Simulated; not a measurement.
Born–Oppenheimer molecular dynamics of CH4AlCl (7 atoms, charge 0, multiplicity 1). It starts from a relaxed structure.

Theory: RKS PBE-D4/6-31G*.

```json
{"ensemble": "NVE (velocity Verlet)", "time step": "0.5 fs", "steps asked": "500", "starting velocities drawn for": "300 K", "masses": "H 2.014 u", "seed": "194141"}
```

Frames 5 fs apart, positions in Å, forces in eV/Å.

Velocities at 155 fs (Å/ps):

```
C 4.54 1.88 3.16
Al -0.38 -0.58 -2.50
Cl -0.71 -0.77 1.41
H -12.56 -2.89 -4.64
H -8.25 -0.33 5.80
H 5.79 -3.41 -5.89
H 5.44 16.65 -5.40
```

```xyz
7
Properties=species:S:1:pos:R:3:forces:R:3 time_fs=155 energy_less_start_eV=0.084 T=170
C -0.737 0.516 -0.278 0.18 -0.78 0.94
Al 0.921 -0.482 0.189 -1.03 -0.24 0.24
Cl 0.679 -2.026 1.675 0.14 0.24 -0.20
H -0.625 1.586 -0.106 -0.05 0.45 -0.16
H -1.599 0.154 0.310 0.19 0.08 0.39
H -1.062 0.306 -1.284 0.11 0.16 -1.08
H 2.326 -0.377 -0.484 0.46 0.08 -0.14
7
Properties=species:S:1:pos:R:3:forces:R:3 time_fs=160 energy_less_start_eV=0.068 T=195
C -0.719 0.514 -0.257 -1.13 -0.59 -0.53
Al 0.916 -0.486 0.178 -0.10 -0.13 0.23
Cl 0.676 -2.029 1.682 0.17 0.33 -0.36
H -0.685 1.608 -0.136 0.21 0.06 -0.08
H -1.608 0.163 0.343 0.69 0.14 -0.25
H -1.018 0.303 -1.338 0.38 0.28 0.81
H 2.368 -0.292 -0.514 -0.24 -0.09 0.18
7
Properties=species:S:1:pos:R:3:forces:R:3 time_fs=165 energy_less_start_eV=0.108 T=133
C -0.719 0.503 -0.245 0.26 1.19 -0.70
Al 0.909 -0.491 0.168 0.42 0.06 0.30
Cl 0.674 -2.030 1.685 0.19 0.35 -0.45
H -0.719 1.634 -0.173 0.42 -0.80 0.10
H -1.555 0.180 0.361 -0.57 -0.40 0.23
H -0.938 0.328 -1.323 -0.17 -0.15 0.20
H 2.385 -0.217 -0.524 -0.55 -0.25 0.31
7
Properties=species:S:1:pos:R:3:forces:R:3 time_fs=170 energy_less_start_eV=0.134 T=93
C -0.716 0.510 -0.242 0.19 -0.36 0.67
Al 0.906 -0.495 0.162 0.13 0.14 0.58
Cl 0.673 -2.029 1.686 0.20 0.33 -0.48
H -0.706 1.591 -0.197 0.39 0.74 0.37
H -1.548 0.161 0.392 -0.13 -0.11 -0.33
H -0.878 0.335 -1.293 -0.63 -0.48 -0.93
H 2.345 -0.172 -0.501 -0.15 -0.27 0.12
7
Properties=species:S:1:pos:R:3:forces:R:3 time_fs=175 energy_less_start_eV=0.116 T=121
C -0.711 0.513 -0.233 -0.37 -0.56 -0.77
Al 0.903 -0.498 0.161 -0.48 0.01 0.86
Cl 0.674 -2.025 1.683 0.20 0.25 -0.42
H -0.648 1.610 -0.180 0.10 0.03 0.23
H -1.559 0.129 0.389 0.27 0.32 -0.53
H -0.885 0.296 -1.337 -0.27 0.09 0.83
H 2.290 -0.157 -0.465 0.56 -0.13 -0.20
7
Properties=species:S:1:pos:R:3:forces:R:3 time_fs=180 energy_less_start_eV=0.099 T=148
C -0.710 0.506 -0.236 0.41 0.57 -0.81
Al 0.897 -0.502 0.167 -0.34 -0.01 0.69
Cl 0.676 -2.019 1.678 0.18 0.11 -0.27
H -0.579 1.631 -0.138 -0.24 -1.05 -0.08
H -1.552 0.127 0.336 -0.46 0.12 0.38
H -0.925 0.263 -1.309 -0.05 0.37 0.26
H 2.293 -0.159 -0.448 0.50 -0.11 -0.16
7
Properties=species:S:1:pos:R:3:forces:R:3 time_fs=185 energy_less_start_eV=0.097 T=150
C -0.704 0.505 -0.252 -0.29 -1.11 0.77
Al 0.889 -0.505 0.179 0.41 0.08 0.15
Cl 0.680 -2.013 1.671 0.14 -0.07 -0.05
H -0.534 1.561 -0.103 -0.11 0.80 -0.09
H -1.582 0.146 0.315 0.15 0.27 0.32
H -0.975 0.270 -1.264 -0.09 0.25 -1.24
H 2.349 -0.176 -0.448 -0.22 -0.21 0.15
7
Properties=species:S:1:pos:R:3:forces:R:3 time_fs=190 energy_less_start_eV=0.068 T=194
C -0.704 0.487 -0.259 -0.97 -0.37 -0.52
Al 0.883 -0.508 0.192 0.76 0.09 -0.28
Cl 0.684 -2.007 1.664 0.09 -0.27 0.21
H -0.505 1.555 -0.081 -0.14 0.20 -0.25
H -1.600 0.193 0.332 0.37 0.11 0.08
H -1.027 0.311 -1.326 0.43 0.41 0.51
H 2.383 -0.217 -0.433 -0.54 -0.17 0.25
7
Properties=species:S:1:pos:R:3:forces:R:3 time_fs=195 energy_less_start_eV=0.063 T=202
C -0.720 0.463 -0.274 0.06 1.52 -0.41
Al 0.884 -0.509 0.203 0.24 0.13 -0.42
Cl 0.689 -2.003 1.657 0.02 -0.44 0.43
H -0.492 1.571 -0.087 -0.18 -0.92 -0.30
H -1.583 0.249 0.362 -0.23 -0.27 0.12
H -1.036 0.395 -1.347 0.21 -0.02 0.52
H 2.361 -0.276 -0.391 -0.13 0.00 0.06
7
Properties=species:S:1:pos:R:3:forces:R:3 time_fs=200 energy_less_start_eV=0.128 T=102
C -0.736 0.464 -0.293 0.28 0.10 1.17
Al 0.887 -0.510 0.211 -0.71 0.16 -0.41
Cl 0.694 -2.002 1.654 -0.04 -0.53 0.57
H -0.496 1.509 -0.122 0.29 0.86 0.23
H -1.582 0.279 0.399 0.02 -0.28 -0.40
H -1.026 0.476 -1.327 -0.43 -0.48 -0.91
H 2.326 -0.335 -0.343 0.58 0.17 -0.25
7
Properties=species:S:1:pos:R:3:forces:R:3 time_fs=205 energy_less_start_eV=0.122 T=112
C -0.747 0.470 -0.295 0.35 0.47 -0.37
Al 0.884 -0.509 0.214 -0.59 0.16 -0.57
Cl 0.699 -2.005 1.655 -0.08 -0.52 0.60
H -0.472 1.523 -0.136 0.07 0.41 0.25
H -1.584 0.275 0.396 -0.11 -0.17 -0.31
H -1.052 0.503 -1.375 0.01 -0.55 0.61
H 2.350 -0.374 -0.321 0.36 0.21 -0.20
7
Properties=species:S:1:pos:R:3:forces:R:3 time_fs=210 energy_less_start_eV=0.106 T=136
C -0.751 0.485 -0.302 0.72 1.30 -0.22
Al 0.877 -0.507 0.213 0.16 0.11 -0.72
Cl 0.703 -2.011 1.660 -0.10 -0.41 0.49
H -0.444 1.579 -0.123 -0.51 -0.95 -0.09
H -1.598 0.251 0.358 -0.08 0.01 0.00
H -1.082 0.469 -1.371 0.24 -0.24 0.50
H 2.411 -0.390 -0.322 -0.41 0.17 0.04
```

Of the whole run (250 fs, mean temperature of the second half 148 K): The conserved energy stayed within 0.083 meV per atom of its start (net change 0.043 meV per atom), so the integration is sound. Over the second half the temperature averaged 0.49 of the 300 K drawn at the start: a run that starts near a minimum puts about half its kinetic energy into the potential. A run of 0.25 ps of so small a system gives no equilibrium averages.

Run time: 8.9 min on 1 thread of Arm Neoverse V1 (shared host), peak memory 0.089 GiB.
